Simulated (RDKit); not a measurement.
# C6H12 (2-methyl-2-pentene) at 3 levels

Wanted: a comparison of 3 runs (MMFF94, UFF, extended Hückel) of C6H12 (2-methyl-2-pentene). The job is set up through a Python script.

The calculation is run with RDKit 2026.09.1.

**1. The system as given**

C6H12: 18 atoms, total charge 0, spin state singlet. SMILES: `CCC=C(C)C`. Geometry: relaxed at GFN2-xTB. This is one conformer, not always the lowest.

Some bond lengths: C1–C2 1.530 Å, C2–C3 1.499 Å, C3–C4 1.327 Å, C4–C5 1.502 Å, C4–C6 1.500 Å, C1–H7 1.088 Å, C1–H8 1.088 Å, C1–H9 1.088 Å, C2–H10 1.090 Å, C2–H11 1.093 Å, C3–H12 1.083 Å, C5–H13 1.090 Å, C5–H14 1.087 Å, C5–H15 1.090 Å, C6–H16 1.090 Å, C6–H17 1.090 Å. Some angles: C1–C2–C3 110.8°, C2–C3–C4 127.9°, C3–C4–C5 121.2°, C3–C4–C6 125.3°, C5–C4–C6 113.6°, C1–C2–H10 109.4°, C1–C2–H11 108.9°, C3–C2–H10 111.3°, C3–C2–H11 108.7°, C2–C1–H7 110.5°.

**2. A single-point energy at MMFF94 (run 1)**

Contents of mol.xyz:

```xyz
18

C     -2.131680    -1.191440    -0.577650
C     -0.862280    -1.377250     0.256850
C     -0.326070    -0.054620     0.713700
C      0.725580     0.604830     0.244460
C      1.129420     1.933350     0.817380
C      1.622590     0.130650    -0.860750
H     -2.892260    -0.668980    -0.001550
H     -2.531070    -2.155450    -0.884670
H     -1.913860    -0.604930    -1.467380
H     -0.122320    -1.923400    -0.327810
H     -1.101900    -1.981700     1.135890
H     -0.906280     0.402650     1.506110
H      2.146770     1.880970     1.204630
H      0.465960     2.235690     1.623400
H      1.110140     2.701060     0.044150
H      2.618890    -0.076370    -0.468940
H      1.720990     0.910700    -1.615000
H      1.247360    -0.765750    -1.342830
```

Contents of ff.py:

```python
# MMFF94 energy with RDKit
import json
import numpy as np
from rdkit import Chem
from rdkit.Chem import AllChem
from rdkit.Chem import rdDetermineBonds

mol = Chem.MolFromXYZFile("mol.xyz")
rdDetermineBonds.DetermineBonds(mol, charge=0)
print("perceived SMILES:", Chem.MolToSmiles(Chem.RemoveHs(mol)))
symbols = [a.GetSymbol() for a in mol.GetAtoms()]
start = mol.GetConformer().GetPositions().copy()

props = AllChem.MMFFGetMoleculeProperties(mol, mmffVariant="MMFF94")
ff = AllChem.MMFFGetMoleculeForceField(mol, props)
e = ff.CalcEnergy()
g = np.array(ff.CalcGrad()).reshape(-1, 3)
print(f"MMFF94 energy {e:.5f} kcal/mol, gradient norm {np.linalg.norm(g):.4f} kcal/mol/angstrom")
print("atom  type  charge   gradient")
for i, a in enumerate(symbols):
    print(f"{a:<2}{i + 1:<3} {props.GetMMFFAtomType(i):4d} {props.GetMMFFPartialCharge(i):8.4f}  " + " ".join(f"{c:9.4f}" for c in g[i]))
names = ["Bond", "Angle", "StretchBend", "Oop", "Torsion", "VdW", "Ele"]
terms = []
for name in names:
    for other in names:
        getattr(props, f"SetMMFF{other}Term")(other == name)
    terms.append(AllChem.MMFFGetMoleculeForceField(mol, props).CalcEnergy())
    print(f"{name:<12} {terms[-1]:11.5f} kcal/mol")
json.dump(dict(symbols=symbols, start=start.tolist(), energy=e, gradient=g.tolist(), charges_other=[props.GetMMFFPartialCharge(i) for i in range(len(symbols))], atom_types=[str(props.GetMMFFAtomType(i)) for i in range(len(symbols))], energy_term_names=names, energy_terms=terms), open("results.json", "w"))
```

The run is started by

```console
python ff.py
```

What it wrote:

```text
perceived SMILES: CCC=C(C)C
MMFF94 energy 7.47640 kcal/mol, gradient norm 42.6728 kcal/mol/angstrom
atom  type  charge   gradient
C 1      1   0.0000    -9.7387   -0.0483   -6.4820
C 2      1   0.1382     5.7695   -1.9894    3.9863
C 3      2  -0.2882    21.1896    9.7364   -4.9687
C 4      2  -0.2764   -23.9259  -10.5162    7.4935
C 5      1   0.1382    -0.3853    2.8430    2.2672
C 6      1   0.1382     1.0826   -2.5127   -3.8013
H 7      5   0.0000     4.7228   -1.9061   -1.8008
H 8      5   0.0000     1.4093    3.9809    1.2575
H 9      5   0.0000     0.4577   -2.1709    5.1005
H 10     5   0.0000     0.3461    4.8440   -0.6033
H 11     5   0.0000    -1.4830    1.9912   -1.1207
H 12     5   0.1500     2.5596   -1.2044   -4.5432
H 13     5   0.0000    -2.6349    0.3244   -3.2859
H 14     5   0.0000     1.6719   -4.0926   -4.4174
H 15     5   0.0000     2.0320   -3.0625    1.9842
H 16     5   0.0000    -2.6231    2.0639   -1.0908
H 17     5   0.0000     0.8352   -1.0818    4.7384
H 18     5   0.0000    -1.2855    2.8011    5.2865
Bond             0.57391 kcal/mol
Angle            1.74315 kcal/mol
StretchBend     -0.10656 kcal/mol
Oop              0.00243 kcal/mol
Torsion         -8.67081 kcal/mol
VdW              7.84260 kcal/mol
Ele              6.09169 kcal/mol
```

Wall time 0.16 s (1 thread of Arm Neoverse V2, shared host).

**3. The energy at UFF (run 2)**

mol.xyz is that of step 2.

Contents of ff.py:

```python
import json
import numpy as np
from rdkit import Chem
from rdkit.Chem import AllChem
from rdkit.Chem import rdDetermineBonds

m = Chem.MolFromXYZFile("mol.xyz")
rdDetermineBonds.DetermineBonds(m, charge=0)
print("perceived SMILES:", Chem.MolToSmiles(Chem.RemoveHs(m)))
symbols = [a.GetSymbol() for a in m.GetAtoms()]
start = m.GetConformer().GetPositions().copy()

ff = AllChem.UFFGetMoleculeForceField(m)
e = ff.CalcEnergy()
g = np.array(ff.CalcGrad()).reshape(-1, 3)
print(f"UFF energy {e:.5f} kcal/mol, gradient norm {np.linalg.norm(g):.4f} kcal/mol/angstrom")
json.dump(dict(symbols=symbols, start=start.tolist(), energy=e, gradient=g.tolist()), open("results.json", "w"))
```

The run is started by

```console
python ff.py
```

What it wrote:

```text
perceived SMILES: CCC=C(C)C
UFF energy 15.27902 kcal/mol, gradient norm 81.3749 kcal/mol/angstrom
```

Wall time 0.14 s (1 thread of Arm Neoverse V2, shared host).

**4. Energy and one-electron properties at extended Hückel (run 3)**

mol.xyz is that of step 3.

Contents of ff.py:

```python
# eht eht with RDKit
import json
import numpy as np
from rdkit import Chem
from rdkit.Chem import AllChem
from rdkit.Chem import rdDetermineBonds
from rdkit.Chem import rdEHTTools

m = Chem.MolFromXYZFile("mol.xyz")
symbols = [a.GetSymbol() for a in m.GetAtoms()]
start = m.GetConformer().GetPositions().copy()

ok, res = rdEHTTools.RunMol(m, keepOverlapAndHamiltonianMatrices=True)
if not ok:
    raise RuntimeError("the extended Hueckel run failed")
eps = np.array(res.GetOrbitalEnergies())
nel = res.numElectrons
homo = (nel + 1) // 2 - 1
print(f"{res.numOrbitals} orbitals, {nel} valence electrons, sum of one-electron energies {res.totalEnergy:.4f} eV")
for i in range(max(0, homo - 5), min(len(eps), homo + 6)):
    print(f"{i + 1:4d} {eps[i]:10.4f} eV", "(HOMO)" if i == homo else "(LUMO)" if i == homo + 1 else "")
q = np.array(res.GetAtomicCharges())
print("Mulliken charges:", " ".join(f"{a}{i + 1}={c:+.3f}" for i, (a, c) in enumerate(zip(symbols, q))))
op = res.GetReducedOverlapPopulationMatrix()
pairs = [(k, i, op[i * (i + 1) // 2 + k]) for i in range(len(symbols)) for k in range(i) if abs(op[i * (i + 1) // 2 + k]) > 0.1]
print("reduced overlap populations above 0.1")
for k, i, p in pairs:
    print(f"  {symbols[k]}{k + 1}-{symbols[i]}{i + 1} {p:7.3f}")
json.dump(dict(symbols=symbols, start=start.tolist(), energy=res.totalEnergy * 23.060548, homo=eps[homo], lumo=eps[homo + 1] if homo + 1 < len(eps) else None, orbital_energies=eps.round(4).tolist(), charges_mulliken=q.tolist(), bond_orders=[[k + 1, i + 1, round(p, 4)] for k, i, p in pairs], nel=nel), open("results.json", "w"))
```

The run is started by

```console
python ff.py
```

What it wrote:

```text
36 orbitals, 36 valence electrons, sum of one-electron energies -641.0001 eV
  13   -14.7565 eV
  14   -14.5424 eV
  15   -14.4874 eV
  16   -13.6632 eV
  17   -13.2041 eV
  18   -12.4293 eV (HOMO)
  19    -7.5146 eV (LUMO)
  20     1.3870 eV
  21     3.1097 eV
  22     3.4887 eV
  23     3.7988 eV
Mulliken charges: C1=-0.059 C2=-0.001 C3=-0.115 C4=+0.033 C5=-0.066 C6=-0.069 H7=+0.021 H8=+0.021 H9=+0.021 H10=+0.017 H11=+0.016 H12=+0.025 H13=+0.028 H14=+0.020 H15=+0.028 H16=+0.030 H17=+0.027 H18=+0.024
reduced overlap populations above 0.1
  C1-C2   0.734
  C2-C3   0.795
  C3-C4   1.322
  C4-C5   0.791
  C4-C6   0.794
  C1-H7   0.794
  C1-H8   0.792
  C1-H9   0.794
  C2-H10   0.799
  C2-H11   0.790
  C3-H12   0.803
  C5-H13   0.784
  C5-H14   0.795
  C5-H15   0.784
  C6-H16   0.782
  C6-H17   0.785
  C6-H18   0.796
```

It took 0.14 s on 1 thread of Arm Neoverse V2, shared host.

Atomic charges (e):

| atom | Mulliken |
| --- | --- |
| C1 | -0.059 |
| C2 | -0.001 |
| C3 | -0.115 |
| C4 | +0.033 |
| C5 | -0.066 |
| C6 | -0.069 |
| H7 | +0.021 |
| H8 | +0.021 |
| H9 | +0.021 |
| H10 | +0.017 |
| H11 | +0.016 |
| H12 | +0.025 |
| H13 | +0.028 |
| H14 | +0.020 |
| H15 | +0.028 |
| H16 | +0.030 |
| H17 | +0.027 |
| H18 | +0.024 |

**5. Overview of the runs**

| run | level | task | energy (Eh) | largest force (eV/Å) | wall time |
| --- | --- | --- | --- | --- | --- |
| 1 | MMFF94 | energy | 0.011914 | 1.179 | 0.16 s |
| 2 | UFF | energy | 0.024349 | 1.906 | 0.14 s |
| 3 | extended Hückel | properties | -23.556317 | – | 0.14 s |

**6. Results**

```
                      quantity         value
run 3: sum of orbital energies  -23.55632 Eh
            run 3: HOMO energy     -12.43 eV
            run 3: LUMO energy      -7.51 eV
          run 3: HOMO–LUMO gap       4.91 eV
```

What this shows: Force-field and semi-empirical energies have zeros of their own, so their totals don't compare. All runs together took 0.44 s, the longest 0.16 s.
